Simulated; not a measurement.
Input file:

```yaml
crystal:
  periodic: [false, false, false]
  atoms:
    - {symbol: Be, position_ang: [0.000000, 0.000000, 0.000000]}
    - {symbol: H, position_ang: [1.817401, 0.018225, 0.000000]}
    - {symbol: H, position_ang: [-0.924484, 1.564797, -0.004080]}
    - {symbol: H, position_ang: [-0.892917, -1.583023, 0.004080]}
basis:
  gaussian: {orbitals: def2-mTZVP}
total_charge: -1
correlation: {method: fic_mrcisd_q, electrons: all, active_space: {window: {electrons: 4, orbitals: 8}, states: [{multiplicity: 1, weights: [1, 1, 1, 1]}, {multiplicity: 3, weights: [1]}], root: 0}}
accuracy: high
```

```sh
$ dft run in.yaml --threads 1 --pin off --events-out ev --progress --plain --max-ram 2393MiB
```

Log:

```
457 factors; integrals over basis functions are off by at most 1.8e-8 eV
mean field evaluation 1: about -442.2175 eV, gradient 8.9e0 eV
mean field evaluation 2: about -442.2195 eV, gradient 8.9e0 eV
mean field evaluation 4: about -442.9834 eV, gradient 3.8e-1 eV
mean field evaluation 8: about -442.9848 eV, gradient 7.6e-5 eV
mean field -442.98484828 eV, -16.2793929082 hartree, gradient 2.6e-8 eV, S^2 0.000000; 0 other end points of the search recorded, 0 dependent functions left out
reference -442.98484828 eV, -16.2793929082 hartree; 4, 4 occupied and 16, 16 virtual orbitals, 457 factors
state -444.04946837 eV, -16.3185169751 hartree
state -439.75655151 eV, -16.1607551904 hartree
state -438.49265389 eV, -16.1143078094 hartree
state -438.16242666 eV, -16.1021721827 hartree
contracted CI cycle   1: correlation 0.00000000 eV, 0.0000000000 hartree, residual 1.56e1 eV
contracted CI cycle   2: correlation -1.16802195 eV, -0.0429240151 hartree, residual 2.03e0 eV
contracted CI cycle   3: correlation -1.22880659 eV, -0.0451578093 hartree, residual 8.77e-1 eV
contracted CI cycle   4: correlation -1.23603369 eV, -0.0454234003 hartree, residual 2.27e-1 eV
contracted CI cycle   5: correlation -1.23707642 eV, -0.0454617198 hartree, residual 1.24e-1 eV
contracted CI cycle   6: correlation -1.23722219 eV, -0.0454670769 hartree, residual 2.74e-2 eV
...
contracted CI cycle   7: correlation -1.43793483 eV, -0.0528431302 hartree, residual 1.59e-2 eV
contracted CI cycle   8: correlation -1.43793836 eV, -0.0528432601 hartree, residual 4.27e-3 eV
contracted CI cycle   9: correlation -1.43793873 eV, -0.0528432738 hartree, residual 1.69e-3 eV
contracted CI cycle  10: correlation -1.43793877 eV, -0.0528432753 hartree, residual 5.67e-4 eV
contracted CI cycle  11: correlation -1.43793878 eV, -0.0528432755 hartree, residual 2.47e-4 eV
contracted CI cycle  12: correlation -1.43793878 eV, -0.0528432756 hartree, residual 6.99e-5 eV
contracted CI cycle  13: correlation -1.43793878 eV, -0.0528432756 hartree, residual 3.22e-5 eV
contracted CI cycle  14: correlation -1.43793878 eV, -0.0528432756 hartree, residual 1.13e-5 eV
contracted CI cycle  15: correlation -1.43793878 eV, -0.0528432756 hartree, residual 4.14e-6 eV
contracted CI cycle  16: correlation -1.43793878 eV, -0.0528432756 hartree, residual 1.20e-6 eV
state -439.75165576 eV, -16.1605752749 hartree; corrected -441.26684822 eV, -16.2162575709 hartree
Total energy: -445.32735583 eV, -16.3654784728 hartree
```

Ran on 1 thread of Arm Neoverse V1, shared host: 8 s wall, 0.19 GiB peak host memory.
